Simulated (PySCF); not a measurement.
Gas-phase reaction: 2 H2S + C4H8 (1-butene) = 2 (CH3)2S

Computed with PySCF and rigid-rotor harmonic-oscillator thermochemistry at 1 bar. † marks an energy on the PBE0/def2-TZVP geometry and frequencies. MP2 freezes the core. All species are closed-shell singlets. B3LYP is the form with VWN-RPA correlation. MP2 isn't extrapolated to the basis-set limit.

PBE/def2-TZVP† gives ΔH°(298 K) = -50 kJ.

Question: What do MP2/def2-SVP†, B3LYP/def2-TZVP†, r2SCAN/def2-TZVP† give?

Answer: MP2/def2-SVP†: -12 kJ; B3LYP/def2-TZVP†: -29 kJ; r2SCAN/def2-TZVP†: -50 kJ. For scale, ΔH°(298 K) is -50 kJ at this level, -44 kJ at ωB97M-V/def2-TZVP†, and runs from -68 to 3 kJ over the 19 levels computed.
